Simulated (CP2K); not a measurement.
# BCl2 (SMILES Cl[B]Cl) at U-revPBE-D3(BJ)/TZV2P-MOLOPT-PBE-GTH (core potential)

Aim: the vertical ionisation energy of BCl2 at U-revPBE-D3(BJ)/TZV2P-MOLOPT-PBE-GTH (core potential), from 2 runs. 

The results are computed with CP2K 2026.2.

1 further run of the same task is left out (set aside as unsound or not needed).

### 1 The structure to begin with

BCl2 has 3 atoms, charge 0, and is taken as a doublet. As SMILES, `Cl[B]Cl`. The shape is that of a PBE0-D4/def2-TZVP optimisation.

Bond lengths: Cl1–B2 1.720 Å, B2–Cl3 1.720 Å. Angles: Cl1–B2–Cl3 125.4°.

### 2 The energy at U-revPBE-D3(BJ)/TZV2P-MOLOPT-PBE-GTH (core potential)

gas.inp

```
&GLOBAL
  PROJECT gas
  RUN_TYPE ENERGY
  PRINT_LEVEL MEDIUM
&END GLOBAL
&FORCE_EVAL
  METHOD QS
  &DFT
    BASIS_SET_FILE_NAME BASIS_MOLOPT_UZH
    POTENTIAL_FILE_NAME POTENTIAL_UZH
    CHARGE 0
    MULTIPLICITY 2
    LSD T
    # Quickstep
    &QS
      METHOD GPW
      EPS_DEFAULT 1.0E-10
    &END QS
    &MGRID
      CUTOFF 400
      REL_CUTOFF 50
      NGRIDS 4
    &END MGRID
    &POISSON
      PERIODIC NONE
      POISSON_SOLVER MULTIPOLE
    &END POISSON
    # self-consistent field
    &SCF
      SCF_GUESS ATOMIC
      EPS_SCF 1.0E-06
      MAX_SCF 50
      &OT ON
        MINIMIZER DIIS
        PRECONDITIONER FULL_ALL
      &END OT
      &OUTER_SCF
        EPS_SCF 1.0E-06
        MAX_SCF 10
      &END OUTER_SCF
    &END SCF
    # exchange and correlation
    &XC
      &XC_FUNCTIONAL
        &PBE
          PARAMETRIZATION REVPBE
        &END PBE
      &END XC_FUNCTIONAL
      &VDW_POTENTIAL
        POTENTIAL_TYPE PAIR_POTENTIAL
        &PAIR_POTENTIAL
          TYPE DFTD3(BJ)
          PARAMETER_FILE_NAME dftd3.dat
          REFERENCE_FUNCTIONAL revPBE
          R_CUTOFF 15
        &END PAIR_POTENTIAL
      &END VDW_POTENTIAL
    &END XC
    # extra output
    &PRINT
      &MOMENTS
        PERIODIC F
        REFERENCE COM
        MAX_MOMENT 1
      &END MOMENTS
      &MO_CUBES
        NLUMO 3
        NHOMO -1
        WRITE_CUBE F
      &END MO_CUBES
      &HIRSHFELD OFF
      &END HIRSHFELD
    &END PRINT
  &END DFT
  &SUBSYS
    # vacuum box
    &CELL
      ABC [angstrom] 7.8 10 7.5
      PERIODIC NONE
    &END CELL
    &COORD
      Cl     0.371500    -1.525600     0.030000
      B     -0.463900    -0.050300    -0.256900
      Cl     0.081500     1.511100     0.213700
    &END COORD
    &TOPOLOGY
      &CENTER_COORDINATES
      &END CENTER_COORDINATES
    &END TOPOLOGY
    &KIND Cl
      BASIS_SET TZV2P-MOLOPT-PBE-GTH-q7
      POTENTIAL GTH-PBE-q7
    &END KIND
    &KIND B
      BASIS_SET TZV2P-MOLOPT-PBE-GTH-q3
      POTENTIAL GTH-PBE-q3
    &END KIND
  &END SUBSYS
&END FORCE_EVAL
```

Run with:

```sh
$ OMP_NUM_THREADS=1 cp2k.psmp -i gas.inp > gas.out 2>&1
```

Standard output:

```text
CP2K| version string:                                       CP2K version 2026.2
[...]
 GLOBAL| Method name                                                        CP2K
[...]
 GLOBAL| Run type                                                         ENERGY
[...]
 DFT| Spin unrestricted (spin-polarized) Kohn-Sham calculation               UKS
 DFT| Multiplicity                                                             2
[...]
 DFT| Charge                                                                   0
[...]
 FUNCTIONAL| PBE:
[...]
 QS| Method:                                                                 GPW
[...]
 QS| Density cutoff [a.u.]:                                                200.0
[...]
 QS| Relative density cutoff [a.u.]:                                        25.0
[...]
                             - Atoms:                                          3
[...]
                             - Spherical basis functions:                     87
[...]
 Number of electrons:                                                          9
[...]
     1 OT DIIS     0.15E+00    1.3     0.07731613       -31.9148761068 -3.19E+01
[...]
    19 OT DIIS     0.15E+00    1.4     0.00000052       -32.8243976154 -3.18E-10
  *** SCF run converged in    19 steps ***
[...]
  Overlap energy of the core charge distribution:               0.00000039154610
  Self energy of the core charge distribution:                -73.45775564194103
  Core Hamiltonian energy:                                     17.37814240573806
  Hartree energy:                                              30.13846271861967
  Exchange-correlation energy:                                 -6.87722345218590
  Dispersion energy:                                           -0.00602403714017
  Total energy:                                               -32.82439761536327
[...]
                     Mulliken Population Analysis
 #  Atom  Element  Kind  Atomic population (alpha,beta) Net charge  Spin moment
       1     Cl       1         3.624149     3.575317    -0.199466     0.048832
       2     B        2         1.751631     0.849343     0.399026     0.902289
       3     Cl       1         3.624219     3.575340    -0.199559     0.048879
 # Total charge and spin        9.000000     8.000000     0.000000     1.000000
[...]
  Dipole moment [Debye]
    X=  0.3535154E+00 Y=  0.2180273E-01 Z=  0.1929457E+00  Total=      0.4033318
[...]
 WARNING : did not converge in ot_eigensolver
 number of iterations          299  exceeded maximum
 current gradient / target gradient   6.5804508593131199E-004  /    1.0000000000000001E-005
[...]
 WARNING : did not converge in ot_eigensolver
 number of iterations          299  exceeded maximum
 current gradient / target gradient   9.0834700325652563E-005  /    1.0000000000000001E-005
[...]
 HOMO - LUMO gap [eV] :    5.588199
 ENERGY| Total FORCE_EVAL ( QS ) energy [hartree]            -32.824397615363274
[...]
```

It took 31 s on 1 thread of Intel Xeon Platinum 8488C (Sapphire Rapids), shared host; peak memory 0.72 GiB.

### 3 The singlet cation

gas.inp

```
&FORCE_EVAL
    METHOD QS
    &DFT
        BASIS_SET_FILE_NAME BASIS_MOLOPT_UZH
        POTENTIAL_FILE_NAME POTENTIAL_UZH
        CHARGE 1
        MULTIPLICITY 1
        # Quickstep
        &QS
            METHOD GPW
            EPS_DEFAULT 1.0E-10
        &END QS
        &MGRID
            CUTOFF 400
            REL_CUTOFF 50
            NGRIDS 4
        &END MGRID
        &POISSON
            PERIODIC NONE
            POISSON_SOLVER MULTIPOLE
        &END POISSON
        &SCF
            SCF_GUESS ATOMIC
            EPS_SCF 1.0E-06
            MAX_SCF 150
            ADDED_MOS 3
            &DIAGONALIZATION
                ALGORITHM STANDARD
            &END DIAGONALIZATION
            &MIXING
                METHOD DIRECT_P_MIXING
                ALPHA 0.4
            &END MIXING
        &END SCF
        # exchange and correlation
        &XC
            &XC_FUNCTIONAL
                &PBE
                    PARAMETRIZATION REVPBE
                &END PBE
            &END XC_FUNCTIONAL
            &VDW_POTENTIAL
                POTENTIAL_TYPE PAIR_POTENTIAL
                &PAIR_POTENTIAL
                    TYPE DFTD3(BJ)
                    PARAMETER_FILE_NAME dftd3.dat
                    REFERENCE_FUNCTIONAL revPBE
                    R_CUTOFF 15
                &END PAIR_POTENTIAL
            &END VDW_POTENTIAL
        &END XC
        # extra output
        &PRINT
            &MOMENTS
                PERIODIC F
                REFERENCE COM
                MAX_MOMENT 1
            &END MOMENTS
            &MO ON
                ENERGIES T
                OCCUPATION_NUMBERS T
                NDIGITS 6
                &EACH
                    QS_SCF 0
                &END EACH
                ADD_LAST NUMERIC
            &END MO
            &HIRSHFELD OFF
            &END HIRSHFELD
        &END PRINT
    &END DFT
    &SUBSYS
        &CELL
            ABC [angstrom] 7.8 10 7.5
            PERIODIC NONE
        &END CELL
        &COORD
            Cl     0.371500    -1.525600     0.030000
            B     -0.463900    -0.050300    -0.256900
            Cl     0.081500     1.511100     0.213700
        &END COORD
        &TOPOLOGY
            &CENTER_COORDINATES
            &END CENTER_COORDINATES
        &END TOPOLOGY
        &KIND Cl
            BASIS_SET TZV2P-MOLOPT-PBE-GTH-q7
            POTENTIAL GTH-PBE-q7
        &END KIND
        &KIND B
            BASIS_SET TZV2P-MOLOPT-PBE-GTH-q3
            POTENTIAL GTH-PBE-q3
        &END KIND
    &END SUBSYS
&END FORCE_EVAL
&GLOBAL
    PROJECT gas
    RUN_TYPE ENERGY
    PRINT_LEVEL MEDIUM
&END GLOBAL
```

Run with:

```sh
$ OMP_NUM_THREADS=1 cp2k.psmp -i gas.inp -o gas.out
```

Standard output:

```text
CP2K| version string:                                       CP2K version 2026.2
[...]
 GLOBAL| Method name                                                        CP2K
[...]
 GLOBAL| Run type                                                         ENERGY
[...]
 DFT| Spin restricted Kohn-Sham (RKS) calculation                            RKS
 DFT| Multiplicity                                                             1
[...]
 DFT| Charge                                                                   1
[...]
 FUNCTIONAL| PBE:
[...]
 QS| Method:                                                                 GPW
[...]
 QS| Density cutoff [a.u.]:                                                200.0
[...]
 QS| Relative density cutoff [a.u.]:                                        25.0
[...]
                             - Atoms:                                          3
[...]
                             - Spherical basis functions:                     87
[...]
 Number of electrons:                                                         16
[...]
     1 P_Mix/Diag. 0.40E+00    0.8     0.97749228       -32.1910257148 -3.22E+01
[...]
    14 DIIS/Diag.  0.29E-06    0.8     0.00000030       -32.5072906983 -9.07E-12
  *** SCF run converged in    14 steps ***
[...]
  Overlap energy of the core charge distribution:               0.00000039154610
  Self energy of the core charge distribution:                -73.45775564194103
  Core Hamiltonian energy:                                     16.88198349605909
  Hartree energy:                                              30.60257658365679
  Exchange-correlation energy:                                 -6.52807149044953
  Dispersion energy:                                           -0.00602403714017
  Total energy:                                               -32.50729069826875
[...]
                     Mulliken Population Analysis
 #  Atom  Element  Kind  Atomic population                           Net charge
       1     Cl       1          6.854284                              0.145716
       2     B        2          2.292901                              0.707099
       3     Cl       1          6.852815                              0.147185
 # Total charge                             16.000000                  1.000000
[...]
  Dipole moment [Debye]
    X= -0.1253293E+01 Y= -0.7207111E-01 Z= -0.6891333E+00  Total=      1.4320766
 ENERGY| Total FORCE_EVAL ( QS ) energy [hartree]            -32.507290698268747
[...]
```

It took 14 s on 1 thread of Intel Xeon Platinum 8488C (Sapphire Rapids), shared host; peak memory 0.59 GiB.

### 4 Results

Level: U-revPBE-D3(BJ)/TZV2P-MOLOPT-PBE-GTH (core potential).

| quantity | value |
| --- | --- |
| doublet BCl2: total energy | -32.82440 Eh |
| doublet BCl2: dipole moment | 0.40 D |
| doublet BCl2: HOMO energy (highest over α and β) | -5.06 eV |
| doublet BCl2: LUMO energy (lowest over α and β) | -2.77 eV |
| doublet BCl2: dispersion energy | -15.82 kJ/mol |
| doublet BCl2: ⟨S²⟩ | 0.754 |
| singlet cation: total energy | -32.50729 Eh |
| singlet cation: HOMO energy | -14.90 eV |
| singlet cation: LUMO energy | -11.86 eV |
| singlet cation: HOMO–LUMO gap | 3.05 eV |
| singlet cation: dispersion energy | -15.82 kJ/mol |
| vertical ionisation energy (to the singlet cation) | 8.629 eV |

Removing an electron at fixed nuclei costs 8.63 eV (199 kcal/mol). Only the singlet of the ionised species was computed; a triplet could lie lower.
